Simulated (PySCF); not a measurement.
C₃H₅O (doublet state).
Geometry (GFN2-xTB, Å), atoms numbered from 1 in this order:
```
atom  x, y, z in Å
C1    -1.112    0.012   -0.271
C2     0.300   -0.388   -0.249
C3     1.286    0.256    0.530
O4     2.471   -0.061    0.560
H5    -1.749   -0.825    0.028
H6    -1.417    0.271   -1.289
H7    -1.300    0.859    0.386
H8     0.611   -1.222   -0.862
H9     0.922    1.104    1.142
```

The hyperfine couplings belong to this conformer and change with its torsions.

The species is `C[CH]C=O` [radical].

Computed, not measured: UKS B3LYP, pcH-1 on C H O, non-relativistic, mean-field spin-orbit, GIAO in PySCF 2.14.0. Isolated species at its GFN2-xTB geometry (one conformer only). The geometry wasn't refined by DFT: couplings that depend on bond lengths, twists or pyramidal angles can differ widely from those at the functional's own minimum. Stability of the SCF solution: not tested.

Largest spin populations (Mulliken): C2 (+0.78), O4 (+0.36), C3 (-0.12) and C1 (-0.06). The positive populations add up to 1.22 and the negative ones to -0.22, together 2S = 1. The angles at C2 add up to 360.0°, so it is planar; its axial dipolar tensor and the negative coupling of its proton fit spin in a p orbital normal to that plane.

**Question.** List the C–H protons on four-coordinate carbons next to a three-coordinate spin centre, with their couplings and θ (C–H bond against the normal to the plane of the centre's neighbours, projected along the bond that joins the two).

**Answer.** 
```
β H  on  centre  θ (°)  cos²θ   a (G)
 H5  C1      C2     32   0.72  +37.31
 H6  C1      C2     32   0.73  +37.57
 H7  C1      C2     90   0.00   +0.67
```

Fitting the Heller–McConnell form a = ρ(B0 + B2 cos²θ), with Mulliken ρ = 0.78, gives B0 = 0.9 G and B2 = 65.3 G; with only two distinct angles the two parameters are fixed exactly. By this fit the coupling would be 51.5 G at θ = 0° and 0.7 G at 90°.

**Question.** What would the freely rotating methyl group on C1 show?

**Answer.** Three equal couplings, a 1:3:3:1 quartet. The mean of the three values of this geometry estimates the splitting: 25.2 G, or 70.7 MHz (three bonds 120° apart have a mean cos²θ of 1/2 at any torsion).

Couplings in gauss use g_iso = 2.0053.

The PySCF run behind this (9 atoms in its input) needed 24 s (wall time) on one thread of Arm Neoverse N1, with a peak memory of 0.49 GiB. The host was shared with other jobs.
